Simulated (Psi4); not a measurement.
# B3LYP/6-31G(d) (spherical functions) run of BHF2 (SMILES FBF)

What is the vertical ionisation energy of BHF2 at B3LYP/6-31G* (spherical functions)? 

The results are computed with Psi4 1.11.

1 further run of the same task is left out (set aside as unsound or not needed).

## Step 1: The molecule

BHF2: 4 atoms, total charge 0, spin state singlet. As SMILES, `FBF`. The shape is that of a PBE0-D4/def2-TZVP optimisation.

Bond lengths: F1–B2 1.313 Å, B2–F3 1.313 Å, B2–H4 1.191 Å. Angles: F1–B2–F3 118.1°, F1–B2–H4 121.0°, F3–B2–H4 121.0°.

## Step 2: Energy and gradient at B3LYP/6-31G(d) (spherical functions)

Input file input.json:

```json
{
  "schema_name": "qcschema_input",
  "schema_version": 1,
  "molecule": {
    "schema_name": "qcschema_molecule",
    "schema_version": 2,
    "symbols": ["F", "B", "F", "H"],
    "geometry": [2.18131087, 0.86341587, -0.68389188, -0.00359048, -0.05858151, 0.0476211, -2.070006, 0.9990982, -0.8294008, -0.10771439, -1.80393256, 1.46567158],
    "molecular_charge": 0,
    "molecular_multiplicity": 1,
    "fix_symmetry": "c1"
  },
  "driver": "gradient",
  "model": {
    "method": "b3lyp",
    "basis": "6-31G*"
  },
  "keywords": {
    "puream": true,
    "e_convergence": 1e-09,
    "d_convergence": 1e-08,
    "scf_type": "pk",
    "dft_radial_points": 99,
    "dft_spherical_points": 590,
    "scf_properties": ["MULLIKEN_CHARGES", "DIPOLE", "QUADRUPOLE"]
  }
}
```

Started as:

```
$ psi4 --qcschema input.json -n 1 --memory 1600MB
```

stdout:

```text
Psi4 1.11 release

gradient() will perform analytic gradient computation.

   => Loading Basis Set <=

    Name: 6-31G*
    Role: ORBITAL
    Keyword: BASIS

         ---------------------------------------------------------
                                   SCF
                              RKS Reference
                        1 Threads,   1525 MiB Core
         ---------------------------------------------------------

  ==> Geometry <==

    Molecular point group: c1
    Full point group: C1

    Geometry (in Bohr), charge = 0, multiplicity = 1:

       Center              X                  Y                   Z               Mass
    ------------   -----------------  -----------------  -----------------  -----------------
         F            2.141991252829     0.205163286096    -0.149066380260    18.998403162730
         B           -0.042910097171    -0.716834093904     0.582446599740    11.009305360000
         F           -2.109325617171     0.340845616096    -0.294575300260    18.998403162730
         H           -0.147034007171    -2.462185143904     2.000497079740     1.007825032230

  Running in c1 symmetry.

  Rotational constants: A =      2.47849  B =      0.34987  C =      0.30659 [cm^-1]
  Rotational constants: A =  74303.28517  B =  10488.92028  C =   9191.42545 [MHz]
  Nuclear repulsion =   61.888554693034997

  Charge       = 0
  Multiplicity = 1
  Electrons    = 24
  Nalpha       = 12
  Nbeta        = 12

  ==> Algorithm <==

  SCF Algorithm Type is PK.
  DIIS enabled.
  MOM disabled.
  Fractional occupation disabled.
  Guess Type is SAD.
  Energy threshold   = 1.00e-09
  Density threshold  = 1.00e-08
  Integral threshold = 1.00e-12

  ==> Primary Basis <==

  Basis Set: 6-31G*
    Blend: 6-31G*
    Number of shells: 20
    Number of basis functions: 44
    Number of Cartesian functions: 47
    Spherical Harmonics?: true
    Max angular momentum: 2

  ==> DFT Potential <==

   => LibXC <=

    Version 7.1.2

   => Composite Functional: B3LYP <=

    B3LYP Hyb-GGA Exchange-Correlation Functional

    Deriv               =              1
    GGA                 =           TRUE
    Meta                =          FALSE

    Exchange Hybrid     =           TRUE
    MP2 Hybrid          =          FALSE

   => Exchange Functionals <=

    0.0800   Slater exchange
    0.7200         Becke 88

   => Exact (HF) Exchange <=

    0.2000               HF

   => Correlation Functionals <=

    0.1900   Vosko, Wilk & Nusair (VWN5_RPA)
    0.8100   Lee, Yang & Parr

   => LibXC Density Thresholds  <==

    XC_HYB_GGA_XC_B3LYP:  1.00E-15

   => Molecular Quadrature <=

    Radial Scheme          =       TREUTLER
    Pruning Scheme         =           NONE
    Nuclear Scheme         =       TREUTLER

    Blocking Scheme        =         OCTREE
    BS radius alpha        =              1
    Pruning alpha          =              1
    Radial Points          =             99
    Spherical Points       =            590
    Total Points           =         223911
    Total Blocks           =           1692
    Max Points             =            256
    Max Functions          =             43
    Weights Tolerance      =       1.00E-15

  ==> Integral Setup <==

  Using in-core PK algorithm.
   Calculation information:
      Number of atoms:                   4
      Number of AO shells:              20
      Number of primitives:             49
      Number of atomic orbitals:        47
      Number of basis functions:        44

      Integral cutoff                 1.00e-12
      Number of threads:                 1

  Performing in-core PK
  Using 981090 doubles for integral storage.
  We computed 21861 shell quartets total.
  Whereas there are 22155 unique shell quartets.

  ==> DiskJK: Disk-Based J/K Matrices <==

    J tasked:                  Yes
    K tasked:                  Yes
    wK tasked:                  No
    Memory [MiB]:              878
    Schwarz Cutoff:          1E-12

  Cached 100.0% of DFT collocation blocks in 0.260 [GiB].

  Minimum eigenvalue in the overlap matrix is 2.5792231300E-02.
  Reciprocal condition number of the overlap matrix is 7.1888875843E-03.
    Using symmetric orthogonalization.

  ==> Pre-Iterations <==

  SCF Guess: Superposition of Atomic Densities via on-the-fly atomic UHF (no occupation information).

   -------------------------
    Irrep   Nso     Nmo
   -------------------------
     A         44      44
   -------------------------
    Total      44      44
   -------------------------

  ==> Iterations <==

                        Total Energy        Delta E     RMS |[F,P]|

   @RKS iter SAD:  -224.76715701607580   -2.24767e+02   0.00000e+00
   @RKS iter   1:  -225.18997145667194   -4.22814e-01   9.29317e-03 DIIS/ADIIS
   @RKS iter   2:  -225.14771686750052    4.22546e-02   1.27707e-02 DIIS/ADIIS
   @RKS iter   3:  -225.24163133236308   -9.39145e-02   7.24200e-04 DIIS/ADIIS
   @RKS iter   4:  -225.24215487774643   -5.23545e-04   9.22944e-05 DIIS
   @RKS iter   5:  -225.24216228260383   -7.40486e-06   1.33730e-05 DIIS
   @RKS iter   6:  -225.24216241379364   -1.31190e-07   1.06058e-06 DIIS
   @RKS iter   7:  -225.24216241439461   -6.00977e-10   5.72638e-07 DIIS
   @RKS iter   8:  -225.24216241456605   -1.71440e-10   2.19229e-07 DIIS
   @RKS iter   9:  -225.24216241459581   -2.97575e-11   4.86540e-09 DIIS
  Energy and wave function converged.

  ==> Post-Iterations <==

   Electrons on quadrature grid:
      Ntotal   =   23.9999995832 ; deviation = -4.168e-07

    Orbital Energies [Eh]
    ---------------------

    Doubly Occupied:

       1A    -24.713135     2A    -24.713092     3A     -6.853266
       4A     -1.239390     5A     -1.210745     6A     -0.580357
       7A     -0.530994     8A     -0.510653     9A     -0.489170
      10A     -0.434434    11A     -0.419060    12A     -0.376171

    Virtual:

      13A      0.003248    14A      0.135165    15A      0.180408
      16A      0.249750    17A      0.386337    18A      0.405681
      19A      0.542548    20A      0.559975    21A      0.863205
      22A      1.132946    23A      1.142857    24A      1.143487
      25A      1.154030    26A      1.298154    27A      1.315030
      28A      1.351730    29A      1.379305    30A      1.443721
      31A      1.629567    32A      1.677724    33A      1.792282
      34A      1.820505    35A      1.839898    36A      1.915774
      37A      1.928144    38A      1.977018    39A      2.195737
      40A      2.280141    41A      2.428666    42A      2.823153
      43A      3.043193    44A      3.288949

    Final Occupation by Irrep:
              A
    DOCC [    12 ]
    NA   [    12 ]
    NB   [    12 ]

  @RKS Final Energy:  -225.24216241459581

   => Energetics <=

    Nuclear Repulsion Energy =             61.8885546930349975
    One-Electron Energy =                -435.3603991485450706
    Two-Electron Energy =                 168.7981158316019901
    DFT Exchange-Correlation Energy =     -20.5684337906877595
    Empirical Dispersion Energy =           0.0000000000000000
    VV10 Nonlocal Energy =                  0.0000000000000000
    Total Energy =                       -225.2421624145958106

Computation Completed

Properties will be evaluated at   0.000000,   0.000000,   0.000000 [a0]

Properties computed using the SCF density matrix

 Multipole Moments:

 ------------------------------------------------------------------------------------
     Multipole            Electronic (a.u.)      Nuclear  (a.u.)        Total (a.u.)
 ------------------------------------------------------------------------------------

 L = 1.  Multiply by 2.5417464519 to convert [e a0] to [Debye]
 Dipole X            :          0.0552072           -0.0675938           -0.0123866
 Dipole Y            :          0.9284502           -1.1322755           -0.2038253
 Dipole Z            :         -0.7543277            0.9199550            0.1656272
 Magnitude           :                                                    0.2629269

 L = 2.  Multiply by 1.3450342976 to convert [e a0^2] to [Debye ang]
 Quadrupole XX       :        -94.2872689           81.3672552          -12.9200137
 Quadrupole XY       :          2.0363628           -1.9996458            0.0367170
 Quadrupole XZ       :         -2.3497473            2.2994018           -0.0503455
 Quadrupole YY       :        -21.2096444           10.0560206          -11.1536237
 Quadrupole YZ       :          8.7685971           -8.1920709            0.5765261
 Quadrupole ZZ       :        -17.5931261            6.6791673          -10.9139588
 Traceless XX        :        -49.9239224           48.6664408           -1.2574816
 Traceless YY        :         23.1537021          -22.6447937            0.5089084
 Traceless ZZ        :         26.7702203          -26.0216471            0.7485733

 ------------------------------------------------------------------------------------
  Mulliken Charges: (a.u.)
   Center  Symbol    Alpha    Beta     Spin     Total
       1     F     4.61339  4.61339  0.00000 -0.22678
       2     B     2.23880  2.23880  0.00000  0.52240
       3     F     4.61333  4.61333  0.00000 -0.22666
       4     H     0.53448  0.53448  0.00000 -0.06897

   Total alpha = 12.00000, Total beta = 12.00000, Total charge =  0.00000

	total time  =          2 seconds =       0.03 minutes

         ------------------------------------------------------------
                                   SCF GRAD
         ------------------------------------------------------------

  ==> Geometry <==

    Molecular point group: c1
    Full point group: C1

    Geometry (in Bohr), charge = 0, multiplicity = 1:

       Center              X                  Y                   Z               Mass
    ------------   -----------------  -----------------  -----------------  -----------------
         F            2.141991252829     0.205163286096    -0.149066380260    18.998403162730
         B           -0.042910097171    -0.716834093904     0.582446599740    11.009305360000
         F           -2.109325617171     0.340845616096    -0.294575300260    18.998403162730
         H           -0.147034007171    -2.462185143904     2.000497079740     1.007825032230

  Nuclear repulsion =   61.888554693034997

  ==> Basis Set <==

  Basis Set: 6-31G*
    Blend: 6-31G*
    Number of shells: 20
    Number of basis functions: 44
    Number of Cartesian functions: 47
    Spherical Harmonics?: true
    Max angular momentum: 2

  ==> DirectJKGrad: Integral-Direct SCF Gradients <==

    Gradient:                    1
    J tasked:                  Yes
    K tasked:                  Yes
    wK tasked:                  No
    Integrals threads:           1
    Schwarz Cutoff:          1E-12

  ==> DFT Potential <==

   => LibXC <=

    Version 7.1.2

   => Composite Functional: B3LYP <=

    B3LYP Hyb-GGA Exchange-Correlation Functional

    Deriv               =              1
    GGA                 =           TRUE
    Meta                =          FALSE

    Exchange Hybrid     =           TRUE
    MP2 Hybrid          =          FALSE

   => Exchange Functionals <=

    0.0800   Slater exchange
    0.7200         Becke 88

   => Exact (HF) Exchange <=

    0.2000               HF

   => Correlation Functionals <=

    0.1900   Vosko, Wilk & Nusair (VWN5_RPA)
    0.8100   Lee, Yang & Parr

   => LibXC Density Thresholds  <==

    XC_HYB_GGA_XC_B3LYP:  1.00E-15

   => Molecular Quadrature <=

    Radial Scheme          =       TREUTLER
    Pruning Scheme         =           NONE
    Nuclear Scheme         =       TREUTLER

    Blocking Scheme        =         OCTREE
    BS radius alpha        =              1
    Pruning alpha          =              1
    Radial Points          =             99
    Spherical Points       =            590
    Total Points           =         223911
    Total Blocks           =           1692
    Max Points             =            256
    Max Functions          =             43
    Weights Tolerance      =       1.00E-15

  -Total Gradient:
     Atom            X                  Y                   Z
    ------   -----------------  -----------------  -----------------
       1       -0.006488607276    -0.001917573607     0.001503774510
       2        0.000203786954     0.004816994113    -0.003909768290
       3        0.006311838932    -0.002358691452     0.001968386417
       4       -0.000028259745    -0.000561387267     0.000454409298

	total time  =          1 seconds =       0.02 minutes

    Psi4 run time: 0:00:03.05
```

The result, in JSON:

```text
{
 "driver": "gradient",
 "model": {
  "method": "b3lyp",
  "basis": "6-31G*"
 },
 "success": true,
 "return_result": [-0.006488607276392111, -0.0019175736069518418, 0.0015037745096811023, 0.00020378695430080251, 0.004816994113368583, -0.003909768289972179, 0.006311838932457958, -0.0023586914524337255, 0.0019683864171670673, -2.825974545013054e-05, -0.0005613872667723507, 0.00045440929821960463],
 "properties": {
  "calcinfo_nbasis": 44,
  "calcinfo_nmo": 44,
  "calcinfo_nalpha": 12,
  "calcinfo_nbeta": 12,
  "calcinfo_natom": 4,
  "nuclear_repulsion_energy": 61.888554693035,
  "return_energy": -225.2421624145958,
  "return_gradient": [-0.006488607276392111, -0.0019175736069518418, 0.0015037745096811023, 0.00020378695430080251, 0.004816994113368583, -0.003909768289972179, 0.006311838932457958, -0.0023586914524337255, 0.0019683864171670673, -2.825974545013054e-05, -0.0005613872667723507, 0.00045440929821960463],
  "scf_one_electron_energy": -435.36039914854507,
  "scf_two_electron_energy": 168.798115831602,
  "scf_xc_energy": -20.56843379068776,
  "scf_dipole_moment": [-0.012386559976055117, -0.2038252569109421, 0.16562724162828912],
  "scf_total_energy": -225.2421624145958,
  "scf_total_gradient": [-0.006488607276392111, -0.0019175736069518418, 0.0015037745096811023, 0.00020378695430080251, 0.004816994113368583, -0.003909768289972179, 0.006311838932457958, -0.0023586914524337255, 0.0019683864171670673, -2.825974545013054e-05, -0.0005613872667723507, 0.00045440929821960463],
  "scf_iterations": 9
 }
}
```

Run time: 3.9 s. Hardware: 1 thread of Intel Xeon 6975P-C (Granite Rapids), shared host; peak memory 0.48 GiB.

(Continued in part 2 of 2.)
